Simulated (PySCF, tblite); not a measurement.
# C₁₂H₉F₃O, a complex of two parts: infrared bands, NMR shifts and interaction energy, part 2 of 2

tblite 0.8.0 and PySCF 2.14.0. Atoms count from 0, parts from 1. The steps go on from the part before.

### Step 5. Counterpoise and decomposition: PBE0-D3(BJ)/def2-SVP

The job: settings as JSON, then the geometry in Å.

```
{"job": {"kind": "inter", "xc": "PBE0", "basis": "def2-SVP", "disp": "d3bj", "pairs": false}, "charge": 0, "multiplicity": 1, "parts": [{"atoms": "0-11", "charge": 0, "multiplicity": 1}, {"atoms": "12-24", "charge": 0, "multiplicity": 1}]}
F     -0.778301     2.143461     1.270669
C     -0.417913     1.001338     0.668501
C     -1.404666     0.147943     0.207548
C     -1.001689    -1.020304    -0.414723
F     -1.938997    -1.866661    -0.865492
C      0.331224    -1.349412    -0.586136
C      1.274291    -0.460216    -0.103580
F      2.576539    -0.759168    -0.241307
C      0.929267     0.722391     0.525255
H     -2.448604     0.383217     0.330729
H      0.622244    -2.270862    -1.061696
H      1.678881     1.399917     0.898396
O      1.387076    -1.409518     2.886452
C      1.300366    -2.609774     2.246639
C      2.427704    -3.297385     1.816926
C      2.289715    -4.501837     1.150410
C      1.032286    -5.025884     0.907953
C     -0.091911    -4.342742     1.344507
C      0.035793    -3.140320     2.012265
H      2.315695    -1.170114     2.997344
H      3.410777    -2.884960     2.000139
H      3.172251    -5.028929     0.819515
H      0.927493    -5.963715     0.383724
H     -1.075594    -4.746967     1.158836
H     -0.827126    -2.594516     2.359350
```

With the program's defaults for keys left out, this is: PBE0-D3(BJ)/def2-SVP interaction energy, counterpoise and uncorrected, gas phase.

Log:

```text
part 1, own basis, geometry of the cluster
coarse grid: 11640 points
cycle   1  E = -528.8394370822  dE =  1.661e+00  |g| = 7.468e-01  |ddm| = 4.598e+00
cycle   2  E = -528.7649096544  dE =  7.453e-02  |g| = 1.012e+00  |ddm| = 1.691e+00
cycle   3  E = -528.9369679664  dE = -1.721e-01  |g| = 9.933e-02  |ddm| = 1.066e+00
cycle   4  E = -528.9387780836  dE = -1.810e-03  |g| = 3.615e-02  |ddm| = 1.355e-01
cycle   5  E = -528.9390631170  dE = -2.850e-04  |g| = 9.453e-03  |ddm| = 4.610e-02
cycle   6  E = -528.9390829342  dE = -1.982e-05  |g| = 1.584e-03  |ddm| = 1.514e-02
cycle   7  E = -528.9390834636  dE = -5.294e-07  |g| = 1.669e-04  |ddm| = 1.900e-03
final grid: 118176 points
cycle   8  E = -529.0118125685  dE = -2.533e-05  |g| = 8.188e-03  |ddm| = 3.130e-02
cycle   9  E = -529.0117971946  dE =  1.537e-05  |g| = 1.258e-02  |ddm| = 2.169e-02
cycle  10  E = -529.0118268076  dE = -2.961e-05  |g| = 7.784e-04  |ddm| = 1.326e-02
cycle  11  E = -529.0118269402  dE = -1.327e-07  |g| = 1.148e-04  |ddm| = 1.063e-03
cycle  12  E = -529.0118269426  dE = -2.361e-09  |g| = 2.930e-05  |ddm| = 2.382e-04
cycle  13  E = -529.0118269428  dE = -1.558e-10  |g| = 1.716e-05  |ddm| = 4.976e-05
converged SCF energy = -529.0118269428

part 2, own basis, geometry of the cluster
coarse grid: 11328 points
cycle   1  E = -306.7694816254  dE =  1.242e+00  |g| = 5.843e-01  |ddm| = 4.590e+00
cycle   2  E = -306.7376828735  dE =  3.180e-02  |g| = 7.304e-01  |ddm| = 1.387e+00
cycle   3  E = -306.8403594638  dE = -1.027e-01  |g| = 9.351e-02  |ddm| = 7.381e-01
cycle   4  E = -306.8422083173  dE = -1.849e-03  |g| = 2.961e-02  |ddm| = 1.166e-01
cycle   5  E = -306.8424145423  dE = -2.062e-04  |g| = 8.422e-03  |ddm| = 4.284e-02
cycle   6  E = -306.8424308532  dE = -1.631e-05  |g| = 3.640e-03  |ddm| = 1.362e-02
cycle   7  E = -306.8424344282  dE = -3.575e-06  |g| = 6.775e-04  |ddm| = 4.402e-03
final grid: 110688 points
cycle   8  E = -306.8929491556  dE = -2.087e-05  |g| = 8.623e-03  |ddm| = 3.785e-02
cycle   9  E = -306.8929333068  dE =  1.585e-05  |g| = 1.238e-02  |ddm| = 2.123e-02
cycle  10  E = -306.8929666594  dE = -3.335e-05  |g| = 1.207e-03  |ddm| = 1.250e-02
cycle  11  E = -306.8929669959  dE = -3.365e-07  |g| = 2.013e-04  |ddm| = 1.492e-03
cycle  12  E = -306.8929670027  dE = -6.788e-09  |g| = 1.155e-04  |ddm| = 3.607e-04
cycle  13  E = -306.8929670064  dE = -3.712e-09  |g| = 1.996e-05  |ddm| = 1.465e-04
cycle  14  E = -306.8929670065  dE = -1.021e-10  |g| = 4.827e-06  |ddm| = 2.662e-05
converged SCF energy = -306.8929670065

part 1, own basis, relaxed alone
coarse grid: 11640 points
cycle   1  E = -528.8414962804  dE =  1.662e+00  |g| = 7.464e-01  |ddm| = 4.593e+00
cycle   2  E = -528.7674406335  dE =  7.406e-02  |g| = 1.011e+00  |ddm| = 1.682e+00
cycle   3  E = -528.9389196454  dE = -1.715e-01  |g| = 9.893e-02  |ddm| = 1.059e+00
cycle   4  E = -528.9407130814  dE = -1.793e-03  |g| = 3.610e-02  |ddm| = 1.348e-01
cycle   5  E = -528.9409972794  dE = -2.842e-04  |g| = 9.449e-03  |ddm| = 4.597e-02
cycle   6  E = -528.9410170803  dE = -1.980e-05  |g| = 1.582e-03  |ddm| = 1.507e-02
cycle   7  E = -528.9410176085  dE = -5.282e-07  |g| = 1.585e-04  |ddm| = 1.891e-03
final grid: 118176 points
cycle   8  E = -529.0119401834  dE = -2.592e-05  |g| = 7.564e-03  |ddm| = 3.083e-02
cycle   9  E = -529.0119274474  dE =  1.274e-05  |g| = 1.154e-02  |ddm| = 2.065e-02
cycle  10  E = -529.0119525465  dE = -2.510e-05  |g| = 7.833e-04  |ddm| = 1.222e-02
cycle  11  E = -529.0119526776  dE = -1.311e-07  |g| = 1.093e-04  |ddm| = 1.057e-03
cycle  12  E = -529.0119526797  dE = -2.013e-09  |g| = 3.614e-05  |ddm| = 2.253e-04
cycle  13  E = -529.0119526799  dE = -2.476e-10  |g| = 1.825e-05  |ddm| = 5.472e-05
converged SCF energy = -529.0119526799

part 2, own basis, relaxed alone
coarse grid: 11328 points
cycle   1  E = -306.7699189344  dE =  1.243e+00  |g| = 5.843e-01  |ddm| = 4.600e+00
cycle   2  E = -306.7383879049  dE =  3.153e-02  |g| = 7.292e-01  |ddm| = 1.385e+00
cycle   3  E = -306.8407886470  dE = -1.024e-01  |g| = 9.315e-02  |ddm| = 7.356e-01
cycle   4  E = -306.8426222133  dE = -1.834e-03  |g| = 2.969e-02  |ddm| = 1.164e-01
cycle   5  E = -306.8428298602  dE = -2.076e-04  |g| = 8.455e-03  |ddm| = 4.297e-02
cycle   6  E = -306.8428463606  dE = -1.650e-05  |g| = 3.633e-03  |ddm| = 1.366e-02
cycle   7  E = -306.8428499161  dE = -3.555e-06  |g| = 6.772e-04  |ddm| = 4.396e-03
final grid: 110688 points
cycle   8  E = -306.8930305226  dE = -2.492e-05  |g| = 8.735e-03  |ddm| = 3.516e-02
cycle   9  E = -306.8930140199  dE =  1.650e-05  |g| = 1.258e-02  |ddm| = 2.107e-02
cycle  10  E = -306.8930484705  dE = -3.445e-05  |g| = 1.209e-03  |ddm| = 1.273e-02
cycle  11  E = -306.8930488084  dE = -3.378e-07  |g| = 2.157e-04  |ddm| = 1.510e-03
cycle  12  E = -306.8930488165  dE = -8.135e-09  |g| = 1.189e-04  |ddm| = 3.788e-04
cycle  13  E = -306.8930488204  dE = -3.944e-09  |g| = 2.072e-05  |ddm| = 1.498e-04
cycle  14  E = -306.8930488205  dE = -1.096e-10  |g| = 4.261e-06  |ddm| = 2.813e-05
converged SCF energy = -306.8930488205

cluster
final grid: 228864 points
cycle   1  E = -835.9059301404  dE = -5.641e-03  |g| = 2.399e-02  |ddm| = 1.083e+00
cycle   2  E = -835.9057947796  dE =  1.354e-04  |g| = 3.445e-02  |ddm| = 9.704e-02
cycle   3  E = -835.9060912561  dE = -2.965e-04  |g| = 4.985e-03  |ddm| = 4.690e-02
cycle   4  E = -835.9060972061  dE = -5.950e-06  |g| = 1.637e-03  |ddm| = 8.247e-03
cycle   5  E = -835.9060978003  dE = -5.942e-07  |g| = 6.326e-04  |ddm| = 2.549e-03
cycle   6  E = -835.9060978935  dE = -9.312e-08  |g| = 1.574e-04  |ddm| = 9.537e-04
cycle   7  E = -835.9060978992  dE = -5.726e-09  |g| = 4.754e-05  |ddm| = 2.373e-04
cycle   8  E = -835.9060978997  dE = -5.596e-10  |g| = 1.384e-05  |ddm| = 7.037e-05
converged SCF energy = -835.9060978997

part 1 in the basis of the cluster
final grid: 228864 points
cycle   1  E = -529.0139521629  dE = -2.116e-03  |g| = 5.561e-03  |ddm| = 7.584e-01
cycle   2  E = -529.0139595520  dE = -7.389e-06  |g| = 5.208e-03  |ddm| = 3.502e-02
cycle   3  E = -529.0139635492  dE = -3.997e-06  |g| = 1.454e-03  |ddm| = 7.481e-03
cycle   4  E = -529.0139638948  dE = -3.456e-07  |g| = 3.373e-04  |ddm| = 2.016e-03
cycle   5  E = -529.0139639218  dE = -2.700e-08  |g| = 8.921e-05  |ddm| = 4.853e-04
cycle   6  E = -529.0139639232  dE = -1.433e-09  |g| = 1.677e-05  |ddm| = 1.182e-04
cycle   7  E = -529.0139639233  dE = -5.355e-11  |g| = 5.030e-06  |ddm| = 2.837e-05
converged SCF energy = -529.0139639233

part 2 in the basis of the cluster
final grid: 228864 points
cycle   1  E = -306.8952323234  dE = -2.262e-03  |g| = 7.443e-03  |ddm| = 4.801e-01
cycle   2  E = -306.8952448204  dE = -1.250e-05  |g| = 7.723e-03  |ddm| = 3.005e-02
cycle   3  E = -306.8952554353  dE = -1.061e-05  |g| = 1.956e-03  |ddm| = 9.218e-03
cycle   4  E = -306.8952561372  dE = -7.018e-07  |g| = 7.093e-04  |ddm| = 3.041e-03
cycle   5  E = -306.8952562729  dE = -1.358e-07  |g| = 1.646e-04  |ddm| = 9.746e-04
cycle   6  E = -306.8952562799  dE = -6.945e-09  |g| = 4.320e-05  |ddm| = 2.257e-04
cycle   7  E = -306.8952562804  dE = -5.216e-10  |g| = 7.681e-06  |ddm| = 7.222e-05
converged SCF energy = -306.8952562804

Interaction energy (kcal/mol)
  counterpoise       -2.689
  uncorrected        -5.458
  dispersion part    -4.648
  deformation         0.129
  binding            -2.559

Decomposition of the uncorrected value (kcal/mol)
  electrostatic      -2.860
  Pauli               5.695
  orbital            -3.645
  dispersion         -4.648

Charge of each part in the cluster: -0.007 0.007
```

It took 2.2 min on 1 thread of Arm Neoverse V1, shared host; peak memory 1.1 GiB.

Contacts at this geometry (a selection, picked against the atoms' radii; other short pairs can be missing):

```csv
atoms,distance (Å),kind (by distance and angle),angle (°)
C5···C18,3.17,inside the van der Waals sum,–
```

The decomposition goes in steps from the parts' own densities: electrostatics between them unchanged, then the rise on making their orbitals orthogonal (called Pauli here; it holds the exchange-correlation between the parts too, so it can be small or negative at long range), then orbital relaxation, then the dispersion term. Charges of the parts share the cluster's density out in proportion to the parts' own densities.

The SCF energies in the log hold no dispersion term; the tabulated energies do.

The parts:

```csv
part,SMILES,deformation (kcal/mol),HOMO alone (eV),charge in the cluster (e)
1,Fc1cc(F)cc(F)c1,0.08,-7.69,-0.007
2,Oc1ccccc1,0.05,-6.46,0.007
```

0.06 electrons are displaced on forming the cluster; the change lies nearest to C5, C6, C8 about 8 % each; F7 7 %; C3 6 %.

### Step 6. NMR shieldings: B3LYP/pcSseg-0 in benzene

The job, as its differences from that of step 5:

```diff
@@ -1,2 +1,2 @@
-{"job": {"kind": "inter", "xc": "PBE0", "basis": "def2-SVP", "disp": "d3bj", "pairs": false}, "charge": 0, "multiplicity": 1, "parts": [{"atoms": "0-11", "charge": 0, "multiplicity": 1}, {"atoms": "12-24", "charge": 0, "multiplicity": 1}]}
+{"job": {"kind": "nmr", "xc": "B3LYP", "basis": "pcSseg-0", "pop": false, "solvent": "benzene"}, "charge": 0, "multiplicity": 1, "parts": [{"atoms": "0-11", "charge": 0, "multiplicity": 1}, {"atoms": "12-24", "charge": 0, "multiplicity": 1}]}
 F     -0.778301     2.143461     1.270669
```

With the program's defaults for keys left out, this is: GIAO B3LYP/pcSseg-0 NMR shielding, non-relativistic, IEF-PCM benzene.

Log:

```text
coarse grid: 22960 points
cycle   1  E = -835.5585280296  dE =  2.891e+00  |g| = 9.071e-01  |ddm| = 5.764e+00
cycle   2  E = -835.4133312813  dE =  1.452e-01  |g| = 1.319e+00  |ddm| = 2.422e+00
cycle   3  E = -835.7186910161  dE = -3.054e-01  |g| = 1.020e-01  |ddm| = 1.366e+00
cycle   4  E = -835.7207895359  dE = -2.099e-03  |g| = 4.641e-02  |ddm| = 1.661e-01
cycle   5  E = -835.7212432860  dE = -4.538e-04  |g| = 1.424e-02  |ddm| = 6.036e-02
cycle   6  E = -835.7212928675  dE = -4.958e-05  |g| = 1.716e-03  |ddm| = 1.631e-02
cycle   7  E = -835.7212932794  dE = -4.120e-07  |g| = 1.141e-03  |ddm| = 3.173e-03
final grid: 228864 points
cycle   8  E = -835.5651661830  dE = -4.673e-05  |g| = 4.618e-03  |ddm| = 5.122e-02
cycle   9  E = -835.5651647378  dE =  1.445e-06  |g| = 5.395e-03  |ddm| = 1.155e-02
cycle  10  E = -835.5651713609  dE = -6.623e-06  |g| = 1.123e-03  |ddm| = 6.414e-03
cycle  11  E = -835.5651716322  dE = -2.713e-07  |g| = 1.271e-04  |ddm| = 1.457e-03
cycle  12  E = -835.5651716350  dE = -2.849e-09  |g| = 9.015e-05  |ddm| = 2.646e-04
cycle  13  E = -835.5651716369  dE = -1.827e-09  |g| = 1.621e-05  |ddm| = 1.162e-04
cycle  14  E = -835.5651716369  dE = -6.480e-11  |g| = 4.204e-06  |ddm| = 2.523e-05
converged SCF energy = -835.5651716369

GIAO shielding tensors (ppm)
atom      isotropic    diamagn.    paramagn.     s11        s22        s33       span
  0 F      273.768     469.599    -195.831    167.114    255.743    398.446    231.332
  1 C        8.536     262.073    -253.537    -75.448     15.411     85.643    161.091
  2 C       77.043     260.277    -183.235      9.203     58.440    163.485    154.282
  3 C        8.821     264.451    -255.630    -77.084     16.639     86.908    163.993
  4 F      272.476     470.355    -197.880    163.643    254.602    399.181    235.538
  5 C       73.883     262.984    -189.101      2.203     51.015    168.431    166.228
  6 C        8.962     266.007    -257.045    -76.547     15.373     88.059    164.606
  7 F      274.580     472.627    -198.047    163.800    260.230    399.711    235.911
  8 C       75.110     261.251    -186.140      4.927     56.478    163.926    158.999
  9 H       26.576      31.722      -5.147     23.081     28.045     28.602      5.521
 10 H       27.859      36.114      -8.255     26.216     27.088     30.272      4.056
 11 H       26.688      32.790      -6.102     23.617     27.498     28.949      5.332
 12 O      195.441     396.353    -200.912    126.817    228.356    231.149    104.332
 13 C       20.927     254.794    -233.867    -73.436      6.204    130.015    203.451
 14 C       66.492     258.131    -191.638    -24.224     58.513    165.187    189.411
 15 C       52.534     260.948    -208.414    -57.840     32.804    182.639    240.479
 16 C       62.024     261.585    -199.561    -45.559     44.755    186.874    232.434
 17 C       51.960     258.938    -206.978    -60.256     31.078    185.058    245.314
 18 C       63.274     254.746    -191.472    -27.673     40.058    177.438    205.111
 19 H       29.544      33.571      -4.028     25.099     27.085     36.447     11.349
 20 H       26.946      30.002      -3.056     24.454     26.760     29.623      5.168
 21 H       25.948      26.292      -0.344     23.115     26.671     28.059      4.944
 22 H       26.303      26.642      -0.340     23.590     27.541     27.776      4.186
 23 H       25.905      29.727      -3.822     23.507     25.906     28.302      4.795
 24 H       26.930      32.450      -5.520     25.109     26.381     29.300      4.190

== part 1 alone, relaxed ==
coarse grid: 11640 points
cycle   1  E = -528.7752503699  dE =  1.650e+00  |g| = 7.156e-01  |ddm| = 4.078e+00
cycle   2  E = -528.6727573019  dE =  1.025e-01  |g| = 1.084e+00  |ddm| = 1.897e+00
cycle   3  E = -528.8742730820  dE = -2.015e-01  |g| = 5.806e-02  |ddm| = 1.056e+00
cycle   4  E = -528.8747308169  dE = -4.577e-04  |g| = 4.027e-02  |ddm| = 9.126e-02
cycle   5  E = -528.8750656058  dE = -3.348e-04  |g| = 6.853e-03  |ddm| = 4.496e-02
cycle   6  E = -528.8750769108  dE = -1.130e-05  |g| = 4.966e-04  |ddm| = 8.742e-03
cycle   7  E = -528.8750769749  dE = -6.414e-08  |g| = 6.490e-05  |ddm| = 5.789e-04
final grid: 118176 points
cycle   8  E = -528.7706072951  dE = -1.711e-05  |g| = 2.268e-03  |ddm| = 2.114e-02
cycle   9  E = -528.7706075063  dE = -2.112e-07  |g| = 2.106e-03  |ddm| = 4.761e-03
cycle  10  E = -528.7706084870  dE = -9.807e-07  |g| = 6.093e-04  |ddm| = 2.676e-03
cycle  11  E = -528.7706085447  dE = -5.778e-08  |g| = 4.234e-05  |ddm| = 6.033e-04
cycle  12  E = -528.7706085448  dE = -3.479e-11  |g| = 3.604e-05  |ddm| = 8.197e-05
cycle  13  E = -528.7706085450  dE = -2.763e-10  |g| = 2.485e-06  |ddm| = 4.094e-05
converged SCF energy = -528.7706085450

GIAO shielding tensors (ppm)
atom      isotropic    diamagn.    paramagn.     s11        s22        s33       span
  0 F      270.128     466.721    -196.594    160.997    251.207    398.179    237.182
  1 C        7.710     258.731    -251.021    -76.995     15.039     85.086    162.080
  2 C       76.373     256.363    -179.990      8.370     57.680    163.068    154.698
  3 C        7.705     258.723    -251.018    -76.958     15.004     85.071    162.029
  4 F      270.110     466.714    -196.604    160.929    251.184    398.216    237.287
  5 C       76.359     256.358    -179.999      8.387     57.628    163.063    154.676
  6 C        7.702     258.712    -251.010    -76.929     14.977     85.058    161.986
  7 F      270.104     466.708    -196.604    160.894    251.158    398.259    237.365
  8 C       76.375     256.362    -179.988      8.389     57.662    163.073    154.684
  9 H       26.480      28.994      -2.514     23.083     27.940     28.417      5.334
 10 H       26.478      28.986      -2.508     23.081     27.940     28.413      5.331
 11 H       26.480      28.991      -2.511     23.083     27.941     28.416      5.333

== part 2 alone, relaxed ==
coarse grid: 11328 points
cycle   1  E = -306.7814797601  dE =  1.209e+00  |g| = 5.706e-01  |ddm| = 3.984e+00
cycle   2  E = -306.7367636127  dE =  4.472e-02  |g| = 7.768e-01  |ddm| = 1.355e+00
cycle   3  E = -306.8453516122  dE = -1.086e-01  |g| = 9.213e-02  |ddm| = 7.712e-01
cycle   4  E = -306.8472551676  dE = -1.904e-03  |g| = 2.440e-02  |ddm| = 1.206e-01
cycle   5  E = -306.8473800651  dE = -1.249e-04  |g| = 9.561e-03  |ddm| = 3.202e-02
cycle   6  E = -306.8474028885  dE = -2.282e-05  |g| = 1.100e-03  |ddm| = 1.107e-02
cycle   7  E = -306.8474030900  dE = -2.015e-07  |g| = 7.180e-04  |ddm| = 2.060e-03
final grid: 110688 points
cycle   8  E = -306.7936674300  dE = -2.084e-05  |g| = 3.722e-03  |ddm| = 2.203e-02
cycle   9  E = -306.7936670629  dE =  3.671e-07  |g| = 3.987e-03  |ddm| = 7.935e-03
cycle  10  E = -306.7936706811  dE = -3.618e-06  |g| = 7.225e-04  |ddm| = 4.461e-03
cycle  11  E = -306.7936708199  dE = -1.388e-07  |g| = 9.235e-05  |ddm| = 9.403e-04
cycle  12  E = -306.7936708217  dE = -1.750e-09  |g| = 5.118e-05  |ddm| = 1.534e-04
cycle  13  E = -306.7936708224  dE = -6.523e-10  |g| = 4.158e-06  |ddm| = 5.883e-05
converged SCF energy = -306.7936708224

GIAO shielding tensors (ppm)
atom      isotropic    diamagn.    paramagn.     s11        s22        s33       span
  0 O      201.750     390.742    -188.992    142.577    227.040    235.633     93.056
  1 C       20.625     259.878    -239.253    -71.549      7.162    126.261    197.810
  2 C       67.907     258.460    -190.553    -21.405     61.964    163.163    184.568
  3 C       52.268     259.103    -206.835    -58.922     33.706    182.018    240.940
  4 C       62.247     259.337    -197.090    -45.701     46.112    186.330    232.030
  5 C       51.607     259.497    -207.890    -60.124     31.626    183.319    243.443
  6 C       66.049     256.248    -190.198    -22.056     46.986    173.217    195.273
  7 H       29.264      30.250      -0.985     22.836     27.837     37.121     14.285
  8 H       26.861      31.244      -4.383     24.005     27.361     29.215      5.210
  9 H       25.952      29.983      -4.031     23.298     26.510     28.048      4.751
 10 H       26.354      29.950      -3.596     23.792     27.300     27.971      4.178
 11 H       25.845      29.771      -3.927     23.253     26.384     27.896      4.642
 12 H       26.285      30.272      -3.988     23.136     26.821     28.898      5.761
```

It took 59 s on 1 thread of Arm Neoverse V1, shared host; peak memory 1.2 GiB.

In short: σ C1 8.5, C3 8.8, C6 9.0, C13 20.9, H23 25.90, H21 25.95 ppm.

### Step 7. Comparing the runs: NMR shifts

Isotropic shieldings (ppm) of some atoms, chosen among heavy atoms and hydrogens apart, with basis size and wall time:

```csv
run,C6,H22,H20,F7,F4,F0,O12,functions,time
PBE0/pcSseg-1,14.4,24.55,25.05,282.0,282.1,282.4,202.9,317,2.9 min
B3LYP/pcSseg-0 in benzene,9.0,26.30,26.95,274.6,272.5,273.8,195.4,162,59 s
```

### Step 8. What came out

What follows sums up all 2 parts.

| quantity | value |
| --- | --- |
| binding energy (GFN2-xTB) | -5.33 kcal/mol |
| strongest single infrared mode (GFN2-xTB) | 439 cm⁻¹ |
| ¹³C shifts against TMS (PBE0/pcSseg-1) | 173.2, 172.8, 172.6, 163.2, 135.4, 134.6, 125.1, 122.4, 119.6, 108.3, 107.4, 105.4 ppm |
| ¹H shifts against TMS (PBE0/pcSseg-1) | 7.54, 7.49, 7.16, 6.82, 6.73, 6.67, 6.45, 5.43, 3.87 ppm |
| ¹⁹F shifts against CFCl3 (PBE0/pcSseg-1) | -111.0, -111.1, -111.5 ppm |
| ¹⁷O shifts against H2O (PBE0/pcSseg-1) | 133.2 ppm |
| largest proton shift on binding | H10, -1.45 ppm |
| interaction energy, counterpoise (PBE0-D3(BJ)/def2-SVP) | -2.69 kcal/mol |
| superposition error | 2.77 kcal/mol |
| binding energy (with deformation) | -2.56 kcal/mol |
| ΔG of binding, 298 K, 1 atm (xTB thermal terms) | +9.1 kcal/mol |
| range of the shielding of F4 | 272.5 to 282.1 ppm |

In the structure that the search hands on, at its xTB geometry, the leading contact, judged by the atoms' radii, is C5···C18 (inside the van der Waals sum, 3.17 Å). At GFN2-xTB the lowest mode is imaginary (12i cm⁻¹), so the geometry is not a minimum there. NICS(1)zz of -27 ppm above the planar ring from C1 marks a diatropic (aromatic) ring current. NICS(1)zz of -29 ppm above the planar ring from C13 marks a diatropic (aromatic) ring current. On binding (GIAO PBE0/pcSseg-1 NMR shielding, non-relativistic, gas phase), H10 moves most among the protons, 1.45 ppm upfield. Of the attraction, dispersion 42 %, orbital 33 %, electrostatic 26 %; Pauli repulsion takes back 5.69 kcal/mol. The terms sum to the uncorrected energy, so the orbital term holds the superposition error. The superposition error is 103 % of the corrected value, so this basis is small for the task. With harmonic xTB thermal terms the free energy of binding in the gas phase is about +9.1 kcal/mol; soft modes make that rough, and the xTB geometry has an imaginary mode. The geometry is that of tight binding, not a minimum at this level, so the binding values are rough. In ppm, F4 moves most: its shielding spreads over 9.6 ppm, from 272.5 (B3LYP/pcSseg-0 in benzene) to 282.1 (PBE0/pcSseg-1).
